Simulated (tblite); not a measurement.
C5H10O (charge +1 and doublet state).
Numbering: `[CH2+:1][C:2]([CH3:3])[O:4][CH2:5][CH3:6]` (hydrogens: H7, H8 on C1; H9, H10, H11 on C3; H12, H13 on C5; H14, H15, H16 on C6)

Cartesian coordinates in Å at the GFN2-xTB level; atoms count from 1:
```
atom  x, y, z in Å
C1    -1.913    1.357   -0.678
C2    -1.099    0.314   -0.284
C3    -1.603   -1.059   -0.071
O4     0.167    0.612   -0.107
C5     1.127   -0.334    0.294
C6     2.483    0.321    0.407
H7    -1.499    2.343   -0.821
H8    -2.965    1.214   -0.850
H9    -2.670   -1.123   -0.262
H10   -1.084   -1.767   -0.722
H11   -1.408   -1.387    0.954
H12    1.154   -1.165   -0.432
H13    0.829   -0.781    1.257
H14    2.791    0.744   -0.548
H15    2.463    1.132    1.133
H16    3.220   -0.412    0.720
```

The geometry is computed with GFN2-xTB (gas phase). This method treats the open shell by occupation alone, without spin polarisation.

Masses are those of the commonest isotopes; rigid-rotor values at the optimised geometry. The values belong to one conformer with, in the numbering `[CH2+:1][C:2]([CH3:3])[O:4][CH2:5][CH3:6]`, H–C1–C2–C3 180° and 0°, C1–C2–O4–C5 180°, C2–O4–C5–C6 180°.

Problem. What are A, B and C (GHz)?

Solution. Ia = 66.81, Ib = 239.91, Ic = 297.40 u·Å²; 505379 MHz·u·Å²/I gives 7565, 2107 and 1699 MHz, that is A = 7.5646, B = 2.1065, C = 1.6993 GHz.

Problem. What kind of rotor is it?

Solution. An asymmetric top; Ray's κ = -0.861.

Problem. What does the inertial defect say?

Solution. Not planar: Δ = Ic − Ia − Ib = -9.32 u·Å². For a rigid frame Δ = −2 Σ m c², so Σ m c² = 4.66 u·Å² lies off the ab plane, practically all of it from hydrogen. The atom farthest from that plane is 0.88 Å away.

Problem. List the rotational levels J(Ka,Kc) to J = 2 (K).

Solution. Above 0(0,0), as E/k:
J = 1: 1(0,1) 0.183, 1(1,1) 0.445, 1(1,0) 0.464
J = 2: 2(0,2) 0.547, 2(1,2) 0.790, 2(1,1) 0.849, 2(2,1) 1.635, 2(2,0) 1.636

Problem. Estimate the classical rotational partition function at 10 K, 100 K and 500 K.

Solution. Point group Cs, symmetry number σ = 1; q = (√π/σ)·√((kT/h)³/(ABC)), k/h = 20836.6 MHz/K: 1020 at 10 K, 32400 at 100 K, 362000 at 500 K.

For this open shell read J as N, the rotation without spin; fine and hyperfine splittings come on top. Its GFN2-xTB frequencies are all real (lowest 72 cm⁻¹). No vibrational averaging or centrifugal distortion is included, and the geometry carries the error of its method.

Hardware: Arm Neoverse V2, one thread, on a shared host. Cost: 0.14 s of wall time. This is the geometry optimisation.
